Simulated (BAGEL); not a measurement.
# HF/cc-pVDZ (density fitting with cc-pvqz-jkfit) run of C5H6S (3-methylthiophene)

What is the energy change on altering one bond length of C5H6S (3-methylthiophene) at HF/cc-pVDZ (density fitting with cc-pvqz-jkfit)? 

The calculation is run with BAGEL 1.2.2.

### Step 1. The system as given

C5H6S has 12 atoms, charge 0, and is taken as a singlet. SMILES: `Cc1ccsc1`. The shape is that of a PBE0-D4/def2-TZVP optimisation.

Bond lengths: C1–C2 1.493 Å, C2–C3 1.423 Å, C3–C4 1.362 Å, C4–S5 1.705 Å, C2–C6 1.366 Å, S5–C6 1.706 Å, C1–H7 1.091 Å, C1–H8 1.094 Å, C1–H9 1.094 Å, C3–H10 1.083 Å, C4–H11 1.079 Å, C6–H12 1.080 Å. Some angles: C1–C2–C3 124.0°, C1–C2–C6 124.7°, C3–C2–C6 111.2°, C2–C3–C4 113.2°, C3–C4–S5 111.4°, C4–S5–C6 92.0°, C2–C6–S5 112.3°, C2–C1–H7 111.3°, C2–C1–H8 111.2°, C2–C1–H9 111.2°.

### Step 2. A single-point energy at HF/cc-pVDZ (density fitting with cc-pvqz-jkfit)

File job.json:

```json
{ "bagel": [

{
  "title": "molecule",
  "basis": "cc-pvdz.json",
  "df_basis": "cc-pvqz-jkfit",
  "angstrom": true,
  "geometry": [
    { "atom": "C", "xyz": [      -0.559360,      -0.591360,       1.528550 ] },
    { "atom": "C", "xyz": [      -0.158900,       0.026180,       0.229440 ] },
    { "atom": "C", "xyz": [       0.775370,      -0.553790,      -0.673670 ] },
    { "atom": "C", "xyz": [       0.977320,       0.197620,      -1.791100 ] },
    { "atom": "S", "xyz": [       0.036710,       1.618980,      -1.762770 ] },
    { "atom": "C", "xyz": [      -0.635610,       1.213700,      -0.247630 ] },
    { "atom": "H", "xyz": [      -1.290180,       0.026330,       2.051760 ] },
    { "atom": "H", "xyz": [      -1.001710,      -1.579720,       1.376020 ] },
    { "atom": "H", "xyz": [       0.304250,      -0.721100,       2.186730 ] },
    { "atom": "H", "xyz": [       1.276270,      -1.496870,      -0.493190 ] },
    { "atom": "H", "xyz": [       1.628230,      -0.010670,      -2.626420 ] },
    { "atom": "H", "xyz": [      -1.352420,       1.870700,       0.222270 ] }
  ]
},

{
  "title": "hf"
},

{
  "title": "print",
  "file": "orbitals.molden",
  "orbitals": true
}

]}
```

The basis set cc-pVDZ is read from a file made from the Basis Set Exchange's data (not shown).

Launch:

```sh
$ BAGEL_NUM_THREADS=1 BAGEL job.json > job.out
```

The log of the run:

```text
* using 1 threads per process

  ===============================================================
  ===============================================================

  *** Geometry ***

  { "atom" : "C", "xyz" : [     -1.057037,     -1.117508,      2.888541 ] },
  { "atom" : "C", "xyz" : [     -0.300277,      0.049473,      0.433579 ] },
  { "atom" : "C", "xyz" : [      1.465237,     -1.046511,     -1.273052 ] },
  { "atom" : "C", "xyz" : [      1.846867,      0.373448,     -3.384688 ] },
  { "atom" : "S", "xyz" : [      0.069372,      3.059429,     -3.331153 ] },
  { "atom" : "C", "xyz" : [     -1.201129,      2.293561,     -0.467953 ] },
  { "atom" : "H", "xyz" : [     -2.438087,      0.049756,      3.877264 ] },
  { "atom" : "H", "xyz" : [     -1.892958,     -2.985238,      2.600301 ] },
  { "atom" : "H", "xyz" : [      0.574949,     -1.362682,      4.132321 ] },
  { "atom" : "H", "xyz" : [      2.411801,     -2.828674,     -0.931994 ] },
  { "atom" : "H", "xyz" : [      3.076909,     -0.020163,     -4.963214 ] },
  { "atom" : "H", "xyz" : [     -2.555703,      3.535111,      0.420029 ] },

  Number of auxiliary basis functions:      984

  Since a DF basis is specified, we compute 2- and 3-index integrals:
    o Being stored without compression. Storage requirement is 0.110 GB

  Number of basis functions:      118
  Number of electrons      :       52

    * METHOD: MOLECULE                             1.01

  *** RHF ***

  === Nuclear Repulsion ===
   271.8009426302

      * DIIS with orbital gradients will be used.

  === RHF iteration (cc-pvdz.json) ===
      0       -590.16004509          0.01242222           0.24
      1       -590.30847429          0.00717136           0.24
      2       -590.35689350          0.00180076           0.24
      3       -590.36108585          0.00054987           0.23
      4       -590.36145653          0.00012872           0.24
      5       -590.36151482          0.00006513           0.23
      6       -590.36152910          0.00003397           0.23
      7       -590.36153344          0.00000744           0.23
      8       -590.36153362          0.00000287           0.24
      9       -590.36153363          0.00000126           0.24
     10       -590.36153363          0.00000042           0.23
     11       -590.36153363          0.00000014           0.23
     12       -590.36153363          0.00000007           0.23
     13       -590.36153363          0.00000002           0.24
     14       -590.36153363          0.00000001           0.24
     15       -590.36153363          0.00000001           0.24
    * SCF iteration converged.

    * Permanent dipole moment:
           (   -0.022866,     0.295921,    -0.274694) a.u.

    * METHOD: HF                                   4.21

    * METHOD: PRINT                                0.01

  ===============================================================
```

Run time: 5.4 s. Hardware: 1 thread of Intel Xeon 6975P-C (Granite Rapids), shared host; peak memory 0.34 GiB.

### Step 3. The distorted shape at the same level

File input.json:

```json
{ "bagel": [

{
  "title": "molecule",
  "basis": "cc-pvdz.json",
  "df_basis": "cc-pvqz-jkfit",
  "angstrom": "true",
  "geometry": [
    { "atom": "C", "xyz": [      -1.340453,      -0.341412,       2.530935 ] },
    { "atom": "C", "xyz": [      -0.939993,       0.276128,       1.231825 ] },
    { "atom": "C", "xyz": [      -0.005723,      -0.303842,       0.328715 ] },
    { "atom": "C", "xyz": [       0.196227,       0.447568,      -0.788715 ] },
    { "atom": "S", "xyz": [      -0.744383,       1.868928,      -0.760385 ] },
    { "atom": "C", "xyz": [      -1.416703,       1.463648,       0.754755 ] },
    { "atom": "H", "xyz": [      -2.071273,       0.276278,       3.054145 ] },
    { "atom": "H", "xyz": [      -1.782803,      -1.329772,       2.378405 ] },
    { "atom": "H", "xyz": [      -0.476843,      -0.471152,       3.189115 ] },
    { "atom": "H", "xyz": [       0.495177,      -1.246922,       0.509195 ] },
    { "atom": "H", "xyz": [       1.628230,      -0.010670,      -2.626420 ] },
    { "atom": "H", "xyz": [      -2.133513,       2.120648,       1.224655 ] }
  ]
},

{ "title": "hf" },

{ "title": "print", "file": "orbitals.molden", "orbitals": "true" }

]}
```

The basis set cc-pVDZ is read from a file made from the Basis Set Exchange's data (not shown).

Launch:

```sh
$ BAGEL_NUM_THREADS=1 BAGEL input.json > input.out
```

The log of the run:

```text
* using 1 threads per process

  ===============================================================
  ===============================================================

  *** Geometry ***

  { "atom" : "C", "xyz" : [     -2.533089,     -0.645175,      4.782774 ] },
  { "atom" : "C", "xyz" : [     -1.776329,      0.521806,      2.327812 ] },
  { "atom" : "C", "xyz" : [     -0.010815,     -0.574178,      0.621181 ] },
  { "atom" : "C", "xyz" : [      0.370815,      0.845781,     -1.490455 ] },
  { "atom" : "S", "xyz" : [     -1.406680,      3.531762,     -1.436919 ] },
  { "atom" : "C", "xyz" : [     -2.677181,      2.765894,      1.426280 ] },
  { "atom" : "H", "xyz" : [     -3.914139,      0.522090,      5.771498 ] },
  { "atom" : "H", "xyz" : [     -3.369009,     -2.512905,      4.494534 ] },
  { "atom" : "H", "xyz" : [     -0.901103,     -0.890348,      6.026554 ] },
  { "atom" : "H", "xyz" : [      0.935749,     -2.356341,      0.962239 ] },
  { "atom" : "H", "xyz" : [      3.076909,     -0.020163,     -4.963214 ] },
  { "atom" : "H", "xyz" : [     -4.031755,      4.007444,      2.314263 ] },

  Number of auxiliary basis functions:      984

  Since a DF basis is specified, we compute 2- and 3-index integrals:
    o Being stored without compression. Storage requirement is 0.110 GB

  Number of basis functions:      118
  Number of electrons      :       52

    * METHOD: MOLECULE                             1.02

  *** RHF ***

  === Nuclear Repulsion ===
   267.8200697471

      * DIIS with orbital gradients will be used.

  === RHF iteration (cc-pvdz.json) ===
      0       -589.89387077          0.01306159           0.24
      1       -590.04905819          0.00900722           0.23
      2       -590.12778818          0.00197630           0.23
      3       -590.13371110          0.00073223           0.24
      4       -590.13448652          0.00028278           0.23
      5       -590.13462160          0.00011655           0.24
      6       -590.13466076          0.00006790           0.23
      7       -590.13467777          0.00002341           0.23
      8       -590.13467922          0.00001054           0.24
      9       -590.13467954          0.00000513           0.23
     10       -590.13467962          0.00000334           0.23
     11       -590.13467964          0.00000116           0.23
     12       -590.13467964          0.00000076           0.24
     13       -590.13467964          0.00000035           0.23
     14       -590.13467964          0.00000013           0.23
     15       -590.13467964          0.00000007           0.24
     16       -590.13467964          0.00000004           0.24
     17       -590.13467964          0.00000002           0.23
     18       -590.13467964          0.00000001           0.23
    * SCF iteration converged.

    * Permanent dipole moment:
           (    0.328175,     0.176500,    -0.717642) a.u.

    * METHOD: HF                                   4.90

    * METHOD: PRINT                                0.01

  ===============================================================
```

It took 6.3 s on 1 thread of Intel Xeon 6975P-C (Granite Rapids), shared host; peak memory 0.34 GiB.

### Step 4. Summary of results

Level: HF/cc-pVDZ (density fitting with cc-pvqz-jkfit).

```
                                                          quantity          value
                                         first shape: total energy  -590.36153 Eh
                                        first shape: dipole moment         1.03 D
                                          first shape: HOMO energy       -8.68 eV
                                          first shape: LUMO energy        3.64 eV
                                        first shape: HOMO–LUMO gap       12.32 eV
                                     distorted shape: total energy  -590.13468 Eh
                                    distorted shape: dipole moment         2.06 D
                                      distorted shape: HOMO energy       -9.04 eV
                                      distorted shape: LUMO energy       -0.36 eV
                                    distorted shape: HOMO–LUMO gap        8.68 eV
energy change with the C4–H11 bond stretched from 1.079 to 2.374 Å       6.173 eV
```

In words: One bond (distorted shape) is far stretched, which a spin-restricted single reference describes badly; a broken-symmetry solution may lie lower. With the C4–H11 bond stretched from 1.079 to 2.374 Å the energy rises by 6.17 eV (596 kJ/mol). The first shape isn't relaxed at this level, so the change isn't measured from a minimum. A restricted reference can't describe the breaking bond well at this length.
